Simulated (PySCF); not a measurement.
Isomers of C5H11P, mass 102.060 u with the commonest isotopes. Computed with PBE0-D3(BJ)/def2-SVP geometry optimisation, gas phase (PySCF). One conformer each, none proved a minimum here; rigid rotors.

Problem. Order these by rotational constant C, largest first.
A. `[CH3:1][CH2:2][P:3]1[CH2:4][CH2:5][CH2:6]1` with C1–C2–P3–C4 161°, C2–P3–C4–C5 -84°, P3–C4–C5–C6 -17°, C4–C5–C6–P3 17°, C2–P3–C6–C5 83°
B. `[CH3:1][CH2:2][PH:3][CH:4]1[CH2:5][CH2:6]1` with C1–C2–P3–C4 168°, C2–P3–C4–C5 -64°
C. `[CH2:1]=[CH:2][CH2:3][PH:4][CH2:5][CH3:6]` with C1–C2–C3–P4 -112°, C2–C3–P4–C5 171°, C3–P4–C5–C6 -169°
D. `[CH3:1][CH2:2][CH2:3][P:4]1[CH2:5][CH2:6]1` with C1–C2–C3–P4 -67°, C2–C3–P4–C5 151°

Solution. A (1848 MHz), D (1572 MHz), B (1320 MHz), C (1076 MHz).

Problem. Order these by radius of gyration √(Σ m r²/M), smallest first.
A. `[CH3:1][CH2:2][CH2:3][P:4]1[CH2:5][CH2:6]1` with C1–C2–C3–P4 -67°, C2–C3–P4–C5 151°
B. `[CH3:1][CH2:2][P:3]1[CH2:4][CH2:5][CH2:6]1` with C1–C2–P3–C4 161°, C2–P3–C4–C5 -84°, P3–C4–C5–C6 -17°, C4–C5–C6–P3 17°, C2–P3–C6–C5 83°
C. `[CH3:1][CH2:2][PH:3][CH:4]1[CH2:5][CH2:6]1` with C1–C2–P3–C4 168°, C2–P3–C4–C5 -64°
D. `[CH2:1]=[CH:2][CH2:3][PH:4][CH2:5][CH3:6]` with C1–C2–C3–P4 -112°, C2–C3–P4–C5 171°, C3–P4–C5–C6 -169°

Solution. B (1.756 Å), A (1.856 Å), C (1.983 Å), D (2.197 Å).

Problem. Order these by rotational constant B, largest first.
A. `[CH3:1][CH2:2][CH2:3][P:4]1[CH2:5][CH2:6]1` with C1–C2–C3–P4 -67°, C2–C3–P4–C5 151°
B. `[CH3:1][CH2:2][P:3]1[CH2:4][CH2:5][CH2:6]1` with C1–C2–P3–C4 161°, C2–P3–C4–C5 -84°, P3–C4–C5–C6 -17°, C4–C5–C6–P3 17°, C2–P3–C6–C5 83°
C. `[CH2:1]=[CH:2][CH2:3][PH:4][CH2:5][CH3:6]` with C1–C2–C3–P4 -112°, C2–C3–P4–C5 171°, C3–P4–C5–C6 -169°
D. `[CH3:1][CH2:2][PH:3][CH:4]1[CH2:5][CH2:6]1` with C1–C2–P3–C4 168°, C2–P3–C4–C5 -64°

Solution. B (1964 MHz), A (1748 MHz), D (1454 MHz), C (1092 MHz).

```json
{"SMILES": "CCP1CCC1", "point group": "C1", "Ia (u·Å²)": "98.75", "Ib (u·Å²)": "257.30", "Ic (u·Å²)": "273.55", "κ": "-0.93", "μa (D)": "0.17", "μb (D)": "0.54", "μc (D)": "1.19"}
{"SMILES": "C=CCPCC", "point group": "C1", "Ia (u·Å²)": "52.79", "Ib (u·Å²)": "462.67", "Ic (u·Å²)": "469.75", "κ": "-1.00", "μa (D)": "0.42", "μb (D)": "1.20", "μc (D)": "0.31"}
{"SMILES": "CCCP1CC1", "point group": "C1", "Ia (u·Å²)": "92.24", "Ib (u·Å²)": "289.04", "Ic (u·Å²)": "321.57", "κ": "-0.91", "μa (D)": "0.29", "μb (D)": "0.26", "μc (D)": "1.20"}
{"SMILES": "CCPC1CC1", "point group": "C1", "Ia (u·Å²)": "72.61", "Ib (u·Å²)": "347.47", "Ic (u·Å²)": "382.94", "κ": "-0.95", "μa (D)": "0.35", "μb (D)": "1.30", "μc (D)": "0.04"}
```

Cost: 4 timed runs behind this (PBE0-D3(BJ)/def2-SVP geometry optimisation; inputs of 17 atoms) needed 24 to 79 s of wall time each, on one thread of various AMD EPYC, Arm Neoverse and Intel Xeon processors. The hosts were shared with other jobs, which can slow a run.
